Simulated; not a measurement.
# SiH3 (doublet): trial inputs and their diagnosis at distance Si1–H4 = 2.803 Å

3 inputs are run for SiH3 (doublet) as typed; the log has to tell whether the result can be used and what must change.

Computed with an electronic-structure code, Gaussian basis. Level: the settings change from run to run.

17 further runs of the same task are left out: 12 that didn't finish, 5 set aside as unsound or not needed.

## Step 1: The system

The geometry derives from a PBE0/def2-TZVP stationary point (not a proven minimum). One bond is set to the value named and the two fragments are kept rigid.

4 atoms, charge 0, spin multiplicity 2.

Atoms are counted from 1 here; the program's logs count them from 0.

Bond lengths: Si1–H2 1.486 Å, Si1–H3 1.486 Å. Angles: H2–Si1–H3 111.3°.

## Step 2: Input 1

Contents of in.yaml:

```yaml
crystal:
  periodic: [false, false, false]
  atoms:
    - {symbol: Si, position_ang: [0.020100, 0.035338, -0.056667]}
    - {symbol: H, position_ang: [1.435358, 0.049992, 0.396188]}
    - {symbol: H, position_ang: [-0.701048, 1.255417, 0.390099]}
    - {symbol: H, position_ang: [-1.294385, -2.290067, 0.792703]}
basis:
  gaussian: {orbitals: def2-mTZVP}
magnetization: {spin_polarized: false, initial_magnetization: 2}
correlation: {active_space: {window: {electrons: 5, orbitals: 6}, fixed_orbitals: true}}
```

Started as:

```sh
$ dft run in.yaml --threads 1 --pin off --events-out ev --progress --plain --max-ram 2393MiB
```

What it wrote:

```text
Error: a molecule whose nuclei and cores have a total charge of 17 cannot have a net charge of 0 together with 2 unpaired electrons
```

It took 0.03 s on 1 thread of Arm Neoverse V1, shared host.

What is wrong: The run was refused. The number of unpaired electrons doesn't fit the electron count. Cure: make charge and initial_magnetization agree.

## Step 3: Input 2

Contents of in.yaml:

```yaml
crystal:
  periodic: [false, false, false]
  atoms:
    - {symbol: Si, position_ang: [0.020100, 0.035338, -0.056667]}
    - {symbol: H, position_ang: [1.435358, 0.049992, 0.396188]}
    - {symbol: H, position_ang: [-0.701048, 1.255417, 0.390099]}
    - {symbol: H, position_ang: [-1.294385, -2.290067, 0.792703]}
basis:
  gaussian: {orbitals: 6-31G}
magnetization: {spin_polarized: false, initial_magnetization: 1}
correlation: {method: sc_nevpt2, electrons: outside_noble_gas}
scf: {lower_state_search: off}
output: {forces: true}
```

Same command.

What it wrote:

```text
Error: this correlation method needs an active space: name one as the reference
```

Run time: 0.03 s. Hardware: 1 thread of Arm Neoverse V1, shared host.

Diagnosis: The run was refused. This method needs an active space and has none. To mend it, add an active_space block.

## Step 4: Input 3

Contents of in.yaml:

```yaml
crystal:
  periodic: [false, false, false]
  atoms:
    - {symbol: Si, position_ang: [0.020100, 0.035338, -0.056667]}
    - {symbol: H, position_ang: [1.435358, 0.049992, 0.396188]}
    - {symbol: H, position_ang: [-0.701048, 1.255417, 0.390099]}
    - {symbol: H, position_ang: [-1.294385, -2.290067, 0.792703]}
basis:
  gaussian: {orbitals: 6-31G}
magnetization: {spin_polarized: false, initial_magnetization: 1}
hamiltonian: {xc: pbe}
correlation: {method: sc_nevpt2, electrons: valence, active_space: {window: {electrons: 3, orbitals: 3}}}
```

Launched as before.

What it wrote:

```text
Error: invalid value for `correlation.active_space`: it starts from restricted Hartree–Fock orbitals; set hamiltonian.xc: hf without magnetization.spin_polarized
```

Run time: 0.03 s. Hardware: 1 thread of Arm Neoverse V1, shared host.

**Diagnosis.** The run was refused. An active space is asked on a functional's orbitals. Cure: start from Hartree-Fock.

## Step 5: Summary

```tsv
input	level	ended	cause	time
1	CASCI(5,6)/def2-mTZVP	refused	the number of unpaired electrons doesn't fit the electron count	0.03 s
2	'sc_nevpt2'/6-31G	refused	this method needs an active space and has none	0.03 s
3	NEVPT2(3,3)/6-31G	refused	an active space is asked on a functional's orbitals	0.03 s
```

3 refused.
